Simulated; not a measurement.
Input file for the program: R-CCSD(T)/cc-pVTZ on CH5N (SMILES CN), a point of a torsion scan.

Input:
```yaml
crystal:
  periodic: [false, false, false]
  atoms:
    - {symbol: C, position_ang: [-0.57398291, 0.05794077, -0.03052170]}
    - {symbol: N, position_ang: [0.87265659, -0.06942933, -0.06544606]}
    - {symbol: H, position_ang: [-1.10501926, -0.61422241, -0.71947906]}
    - {symbol: H, position_ang: [-0.84822662, 1.08582687, -0.25784594]}
    - {symbol: H, position_ang: [-0.91259910, -0.17164966, 0.98134962]}
    - {symbol: H, position_ang: [1.25077862, 0.36042096, -0.90194948]}
    - {symbol: H, position_ang: [1.14750125, -1.04474064, -0.05279478]}
basis:
  gaussian:
    orbitals: cc-pVTZ
magnetization: {spin_polarized: false}
correlation: {method: ccsd_t, electrons: outside_noble_gas}
scf: {lower_state_search: off}
```

The log:

```
WARN dft: RAYON_NUM_THREADS=1 ignored (pool sized by the plan → 1); use --threads N
Functional definition: HF
these checks for a lower state are left out or cut short: stability, starts, cluster_reference, orbital_swaps, neighbouring_geometries, increment
integrals: 0.23 GiB planned
727 factors; integrals over basis functions are off by at most 1.1e-3 eV
mean field: 0.21 GiB planned
mean field evaluation 1: about -2589.9996 eV, gradient 3.0e1 eV
mean field evaluation 2: about -2590.0004 eV, gradient 3.0e1 eV
mean field evaluation 4: about -2591.9318 eV, gradient 2.6e0 eV
mean field evaluation 8: about -2591.9538 eV, gradient 1.3e-4 eV
mean field -2591.95379263 eV, -95.2525449897 hartree, gradient 2.8e-6 eV, S^2 0.000000; 0 other end points of the search recorded, 0 dependent functions left out
2 core orbitals not correlated
reference -2591.95379263 eV, -95.2525449897 hartree; 7, 7 occupied and 121, 121 virtual orbitals, 727 factors
second order -11.00065134 eV of doubles, -0.00000000 eV of singles
coupled cluster: 0.62 GiB planned
cycle   1  -11.37113988 eV  change   -3.7e-1 eV  update   5.6e-2
cycle   2  -11.62834429 eV  change   -2.6e-1 eV  update   1.6e-2
cycle   3  -11.65976602 eV  change   -3.1e-2 eV  update   5.4e-3
cycle   4  -11.65953550 eV  change    2.3e-4 eV  update   1.2e-3
cycle   5  -11.65997594 eV  change   -4.4e-4 eV  update   4.1e-4
cycle   6  -11.66005377 eV  change   -7.8e-5 eV  update   1.5e-4
cycle   7  -11.66002525 eV  change    2.9e-5 eV  update   6.2e-5
cycle   8  -11.66002921 eV  change   -4.0e-6 eV  update   2.7e-5
cycle   9  -11.66002334 eV  change    5.9e-6 eV  update   6.5e-6
perturbative correction -0.40046131 eV, -0.0147166817 hartree
Total energy: -2604.01427727 eV, -95.6957596255 hartree
Checks for a lower state left out: stability, starts, cluster_reference, orbital_swaps, neighbouring_geometries, increment
```

The calculation finished and met its thresholds.

Cost: about 9 core-seconds (a rough figure).
